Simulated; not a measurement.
Results of G0W0@PBE+SOC (hard PAW, contour deformation, complete-basis limit, spin–orbit shift from PBE) for rock-salt MgSe.

Settings: largest k mesh 10×10×10 (not extrapolated in the mesh).

The cell has the measured lattice: a = b = c = 5.460 Å, α = β = γ = 90.00°.

Question: Give the computed band gap.

Answer: 
band gap: 3.07 eV

Note: spin–orbit coupling enters as the shift of the gap found with a semilocal functional; cell and atoms aren't relaxed at this level.

Computed values are for the static lattice.

Cost on a shared machine: about 2.8 core-hours (a rough figure).

The program is an electronic-structure code.
